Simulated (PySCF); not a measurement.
# C5H9+: runs on many settings

Aim: see how C5H9+ (`C=C[CH+]CC`) answers to the choice of functional, basis, grid and SCF options, and what happens with inputs that are wrong on purpose.

Computed with PySCF 2.14.0, with density-fitted response routines of our own, on a single molecule, in the gas phase or a continuum. Atoms count from 0, in the outputs and in this text.

## (1) The starting structure

14 atoms, charge 1, multiplicity 1; geometry from: GFN2-xTB.

Bonds of the start (Å): C0–C1 1.36, C1–C2 1.40, C2–C3 1.44, C3–C4 1.51, C0–H5 1.08, C0–H6 1.08, C1–H7 1.08, C2–H8 1.09, C3–H9 1.11, C3–H10 1.11, C4–H11 1.09, C4–H12 1.09, C4–H13 1.09.

## (2) Excited states and response: KT2/def2-TZVP

What the job is given:

```
{"job": {"kind": "uv", "xc": "KT2", "basis": "def2-TZVP", "nstates": 1, "ntriplets": 2, "tda": true, "scf": {"damp": 0.2}}, "charge": 1, "multiplicity": 1}
C      2.509408     0.350029     0.541413
C      1.188540     0.349706     0.229978
C      0.293688    -0.540257     0.840508
C     -1.119122    -0.612813     0.595563
C     -1.756780     0.360685    -0.374333
H      3.196930     1.035883     0.069500
H      2.924658    -0.329514     1.272331
H      0.808127     1.048068    -0.503505
H      0.704636    -1.241138     1.561922
H     -1.626542    -0.580670     1.577100
H     -1.341087    -1.657668     0.306342
H     -2.825905     0.177914    -0.430145
H     -1.347482     0.249904    -1.376168
H     -1.609749     1.389399    -0.052646
```

With the program's defaults for keys left out, this is: TDA KT2/def2-TZVP, vertical, gas phase, core orbitals frozen in the response.

On the command line:

```
OMP_NUM_THREADS=1 python probes_run.py task.json out
```

This one command runs all jobs of the session in turn.

Output:

```text
damping 0.20 in the first 6 cycles
final grid: 104392 points
cycle   1  E = -199.1509252267  dE =  5.162e-01  |g| = 4.321e-01  |ddm| = 2.603e+00
cycle   2  E = -199.1500935549  dE =  8.317e-04  |g| = 4.277e-01  |ddm| = 7.441e-01
cycle   3  E = -199.1352696520  dE =  1.482e-02  |g| = 4.904e-01  |ddm| = 6.251e-01
cycle   4  E = -199.0642946579  dE =  7.097e-02  |g| = 7.034e-01  |ddm| = 7.597e-01
cycle   5  E = -198.9181095821  dE =  1.462e-01  |g| = 9.687e-01  |ddm| = 1.067e+00
cycle   6  E = -197.7873799621  dE =  1.131e+00  |g| = 2.239e+00  |ddm| = 2.074e+00
cycle   7  E = -188.9004511504  dE =  8.887e+00  |g| = 4.656e+00  |ddm| = 9.619e+00
cycle   8  E = -198.9706093671  dE = -1.007e+01  |g| = 9.256e-01  |ddm| = 9.408e+00
cycle   9  E = -198.9894375012  dE = -1.883e-02  |g| = 8.212e-01  |ddm| = 1.287e+00
cycle  10  E = -199.1885291264  dE = -1.991e-01  |g| = 1.629e-01  |ddm| = 7.010e-01
cycle  11  E = -199.1969905385  dE = -8.461e-03  |g| = 6.226e-02  |ddm| = 2.073e-01
cycle  12  E = -199.1979168001  dE = -9.263e-04  |g| = 2.539e-02  |ddm| = 5.653e-02
cycle  13  E = -199.1980789179  dE = -1.621e-04  |g| = 8.822e-03  |ddm| = 2.533e-02
cycle  14  E = -199.1980988986  dE = -1.998e-05  |g| = 1.452e-03  |ddm| = 6.506e-03
cycle  15  E = -199.1980994987  dE = -6.001e-07  |g| = 3.303e-04  |ddm| = 1.615e-03
cycle  16  E = -199.1980995322  dE = -3.352e-08  |g| = 8.650e-05  |ddm| = 4.060e-04
cycle  17  E = -199.1980995344  dE = -2.160e-09  |g| = 2.015e-05  |ddm| = 8.093e-05
cycle  18  E = -199.1980995345  dE = -6.224e-11  |g| = 1.102e-05  |ddm| = 2.248e-05
converged SCF energy = -199.1980995345

Static polarisability (au): isotropic 61.801, principal 38.608 52.570 94.223

Singlet excitations
state   eV       nm        f      main configurations
  1   3.7152    333.7   0.00052   H-1->L 0.99

Triplet excitations (Tamm-Dancoff, eV): 2.8252 3.5179
```

It took 29 s on 1 thread of Arm Neoverse V2, shared host; peak memory 0.59 GiB.

Frontier orbitals and where they lie:

| orbital | eV | atoms |
| --- | --- | --- |
| HOMO−3 | -14.03 | C4 36 %, C3 23 %, C2 13 % |
| HOMO−2 | -13.97 | C1 24 %, C4 23 %, C0 16 % |
| HOMO−1 | -13.58 | C4 40 %, H11 14 %, C3 14 % |
| HOMO | -13.30 | C4 20 %, C1 17 %, C0 15 % |
| LUMO | -9.96 | C0 37 %, C2 35 %, C1 10 % |
| LUMO+1 | -5.80 | C1 41 %, C0 27 %, C2 22 % |
| LUMO+2 | -3.92 | H8 20 %, H9 15 %, H10 14 % |

Ground-state properties from the same run:

| property | computed |
| --- | --- |
| polarisability (Å³) | 9.16 |
| HOMO–LUMO gap (eV) | 3.34 |
| −ε(HOMO) (eV) | 13.30 |

## (3) NMR shieldings: PBE0/6-31G*

Same as in step 2 but for these lines:

```diff
@@ -1,2 +1,2 @@
-{"job": {"kind": "uv", "xc": "KT2", "basis": "def2-TZVP", "nstates": 1, "ntriplets": 2, "tda": true, "scf": {"damp": 0.2}}, "charge": 1, "multiplicity": 1}
+{"job": {"kind": "nmr", "xc": "PBE0", "basis": "6-31G*", "pop": true, "scf": {"aux": "def2-universal-jkfit"}, "grid": 1}, "charge": 1, "multiplicity": 1}
 C      2.509408     0.350029     0.541413
```

Method: GIAO PBE0/6-31G* NMR shielding, non-relativistic, gas phase.

Output:

```text
final grid: 48152 points
cycle   1  E = -195.3508327924  dE =  6.836e-01  |g| = 3.051e-01  |ddm| = 3.154e+00
cycle   2  E = -195.3454700318  dE =  5.363e-03  |g| = 3.443e-01  |ddm| = 6.728e-01
cycle   3  E = -195.3754329564  dE = -2.996e-02  |g| = 5.153e-02  |ddm| = 3.169e-01
cycle   4  E = -195.3757434187  dE = -3.105e-04  |g| = 3.838e-02  |ddm| = 7.199e-02
cycle   5  E = -195.3761695859  dE = -4.262e-04  |g| = 5.292e-03  |ddm| = 3.721e-02
cycle   6  E = -195.3761769654  dE = -7.380e-06  |g| = 1.593e-03  |ddm| = 5.837e-03
cycle   7  E = -195.3761775737  dE = -6.083e-07  |g| = 1.519e-04  |ddm| = 1.272e-03
cycle   8  E = -195.3761775780  dE = -4.272e-09  |g| = 1.009e-04  |ddm| = 2.585e-04
cycle   9  E = -195.3761775807  dE = -2.780e-09  |g| = 1.515e-05  |ddm| = 1.082e-04
cycle  10  E = -195.3761775808  dE = -5.315e-11  |g| = 6.045e-06  |ddm| = 1.878e-05
converged SCF energy = -195.3761775808

GIAO shielding tensors (ppm)
atom      isotropic    diamagn.    paramagn.     s11        s22        s33       span
  0 C        2.391     256.450    -254.058   -104.330    -59.985    171.488    275.818
  1 C       60.179     257.791    -197.611    -36.944     35.390    182.093    219.037
  2 C      -46.821     254.355    -301.176   -191.887   -100.713    152.136    344.023
  3 C      147.075     248.398    -101.323    108.327    159.226    173.673     65.346
  4 C      187.021     248.892     -61.872    179.916    185.337    195.809     15.893
  5 H       22.932      27.272      -4.341     17.877     24.192     26.726      8.849
  6 H       23.407      27.986      -4.579     18.100     25.009     27.111      9.011
  7 H       23.734      31.805      -8.070     19.827     21.859     29.516      9.689
  8 H       21.685      29.390      -7.705     14.522     23.392     27.140     12.618
  9 H       27.758      27.156       0.602     23.275     27.061     32.937      9.661
 10 H       27.808      27.467       0.341     23.369     27.055     33.001      9.632
 11 H       30.332      28.446       1.887     25.467     28.683     36.848     11.381
 12 H       30.561      30.229       0.332     26.843     28.400     36.439      9.596
 13 H       30.591      29.965       0.626     26.899     28.424     36.451      9.552
```

Wall time 3.4 s (1 thread of Arm Neoverse V2, shared host); peak memory 0.51 GiB.

The references, computed at this level on geometries of the same kind, shield at (ppm): ¹H TMS 32.41, ¹³C TMS 196.4. Their shielding less the atom's gives the shift. The references are single molecules in the gas phase. Atoms listed in one row are averaged.

| atoms | environment | σ (ppm) | δ (ppm) |
| --- | --- | --- | --- |
| C2 | carbocation centre | -46.8 | 243.2 |
| C0 | terminal =CH2 carbon | 2.4 | 194.0 |
| C1 | alkene CH | 60.2 | 136.2 |
| C3 | sp3 CH2 | 147.1 | 49.3 |
| C4 | methyl carbon | 187.0 | 9.4 |
| H8 | hydrogen on a carbocation centre | 21.68 | 10.73 |
| H5 | hydrogen on a terminal =CH2 carbon | 22.93 | 9.48 |
| H6 | hydrogen on a terminal =CH2 carbon | 23.41 | 9.01 |
| H7 | hydrogen on an alkene CH | 23.73 | 8.68 |
| H9, H10 | hydrogen on an sp3 CH2 | 27.78 | 4.63 |
| H11, H12, H13 | hydrogen on a methyl carbon | 30.49 | 1.92 |

The run also stored atomic charges by several schemes (e):

| atoms | Mulliken | IAO | Hirshfeld | ESP fit |
| --- | --- | --- | --- | --- |
| C0 | -0.25 | -0.06 | 0.12 | -0.10 |
| C1 | -0.12 | -0.15 | 0.00 | -0.05 |
| C2 | 0.02 | 0.14 | 0.17 | 0.13 |
| C3 | -0.46 | -0.28 | -0.01 | 0.00 |
| C4 | -0.56 | -0.44 | -0.08 | -0.31 |

Mayer bond orders: C0–C1 1.56, C1–C2 1.36, C2–C3 1.13, C3–C4 1.01.

## (4) Ultraviolet spectrum: PBE0/def2-SVPD

Same as in step 3 but for these lines:

```diff
@@ -1,2 +1,2 @@
-{"job": {"kind": "nmr", "xc": "PBE0", "basis": "6-31G*", "pop": true, "scf": {"aux": "def2-universal-jkfit"}, "grid": 1}, "charge": 1, "multiplicity": 1}
+{"job": {"kind": "uv", "xc": "PBE0", "basis": "def2-SVPD", "nstates": 3, "ntriplets": 0, "tda": true, "scf": {"aux": "def2-qzvpp-jkfit"}}, "charge": 1, "multiplicity": 1}
 C      2.509408     0.350029     0.541413
```

Method: TDA PBE0/def2-SVPD, vertical, gas phase, core orbitals frozen in the response.

Output:

```text
final grid: 104392 points
cycle   1  E = -195.2196940427  dE =  6.504e-01  |g| = 2.960e-01  |ddm| = 5.959e+00
cycle   2  E = -195.2134142177  dE =  6.280e-03  |g| = 3.448e-01  |ddm| = 1.395e+00
cycle   3  E = -195.2436903636  dE = -3.028e-02  |g| = 5.091e-02  |ddm| = 6.137e-01
cycle   4  E = -195.2439512808  dE = -2.609e-04  |g| = 3.954e-02  |ddm| = 1.320e-01
cycle   5  E = -195.2444020653  dE = -4.508e-04  |g| = 5.473e-03  |ddm| = 7.456e-02
cycle   6  E = -195.2444102133  dE = -8.148e-06  |g| = 1.691e-03  |ddm| = 1.462e-02
cycle   7  E = -195.2444108820  dE = -6.686e-07  |g| = 1.488e-04  |ddm| = 2.607e-03
cycle   8  E = -195.2444108884  dE = -6.415e-09  |g| = 3.900e-05  |ddm| = 5.041e-04
cycle   9  E = -195.2444108887  dE = -3.051e-10  |g| = 2.119e-05  |ddm| = 9.674e-05
converged SCF energy = -195.2444108887

Static polarisability (au): isotropic 60.703, principal 39.385 51.056 91.668

Singlet excitations
state   eV       nm        f      main configurations
  1   4.4910    276.1   0.00155   H-1->L 0.88, H-3->L 0.09
  2   4.7402    261.6   0.12665   H->L 0.53, H-2->L 0.29, H-3->L 0.13
  3   4.7765    259.6   0.03031   H-3->L 0.75, H->L 0.11
```

Run time: 10 s. Hardware: 1 thread of Arm Neoverse V2, shared host; peak memory 0.83 GiB.

This run: HOMO -14.45 eV, LUMO -9.18 eV; lowest singlet 4.49 eV.

## (5) NMR shieldings: revPBE/STO-3G

Same as in step 4 but for these lines:

```diff
@@ -1,2 +1,2 @@
-{"job": {"kind": "uv", "xc": "PBE0", "basis": "def2-SVPD", "nstates": 3, "ntriplets": 0, "tda": true, "scf": {"aux": "def2-qzvpp-jkfit"}}, "charge": 1, "multiplicity": 1}
+{"job": {"kind": "nmr", "xc": "revPBE", "basis": "STO-3G", "pop": true, "scf": {"diis": false, "max_cycle": 93}}, "charge": 1, "multiplicity": 1}
 C      2.509408     0.350029     0.541413
```

Method: GIAO revPBE/STO-3G NMR shielding, non-relativistic, gas phase.

Output:

```text
final grid: 104392 points
cycle   1  E = -193.2363080124  dE =  5.582e-01  |g| = 2.491e-01  |ddm| = 4.555e+00
cycle   2  E = -193.1909871137  dE =  4.532e-02  |g| = 4.303e-01  |ddm| = 9.655e-01
cycle   3  E = -193.1325882626  dE =  5.840e-02  |g| = 6.063e-01  |ddm| = 1.390e+00
cycle   4  E = -192.6835114844  dE =  4.491e-01  |g| = 1.217e+00  |ddm| = 2.404e+00
cycle   5  E = -192.4919823854  dE =  1.915e-01  |g| = 1.473e+00  |ddm| = 3.398e+00
cycle   6  E = -190.5608203523  dE =  1.931e+00  |g| = 2.252e+00  |ddm| = 4.679e+00
cycle   7  E = -173.2889947645  dE =  1.727e+01  |g| = 4.031e+00  |ddm| = 1.213e+01
cycle   8  E = -150.9591866889  dE =  2.233e+01  |g| = 3.986e+00  |ddm| = 1.953e+01
cycle   9  E = -143.6028596477  dE =  7.356e+00  |g| = 3.035e+00  |ddm| = 2.332e+01
cycle  10  E = -144.1768503047  dE = -5.740e-01  |g| = 2.517e+00  |ddm| = 2.424e+01
[... 73 cycles left out ...]
cycle  84  E = -143.5433097387  dE = -1.996e+00  |g| = 1.857e+00  |ddm| = 2.517e+01
cycle  85  E = -141.5468451392  dE =  1.996e+00  |g| = 2.007e+00  |ddm| = 2.517e+01
cycle  86  E = -143.5433097387  dE = -1.996e+00  |g| = 1.857e+00  |ddm| = 2.517e+01
cycle  87  E = -141.5468451392  dE =  1.996e+00  |g| = 2.007e+00  |ddm| = 2.517e+01
cycle  88  E = -143.5433097387  dE = -1.996e+00  |g| = 1.857e+00  |ddm| = 2.517e+01
cycle  89  E = -141.5468451392  dE =  1.996e+00  |g| = 2.007e+00  |ddm| = 2.517e+01
cycle  90  E = -143.5433097387  dE = -1.996e+00  |g| = 1.857e+00  |ddm| = 2.517e+01
cycle  91  E = -141.5468451392  dE =  1.996e+00  |g| = 2.007e+00  |ddm| = 2.517e+01
cycle  92  E = -143.5433097387  dE = -1.996e+00  |g| = 1.857e+00  |ddm| = 2.517e+01
cycle  93  E = -141.5468451392  dE =  1.996e+00  |g| = 2.007e+00  |ddm| = 2.517e+01
SCF not converged, last energy = -141.5468451392
```

Wall time 14 s (1 thread of Arm Neoverse V2, shared host); peak memory 0.42 GiB.

Why it failed: The SCF swings between two densities 2.00 Eh apart: plain iteration without DIIS overshoots. The remedy is to turn DIIS on. Numbers printed on the way are no properties of the molecule.

[end of part 1 of 2]
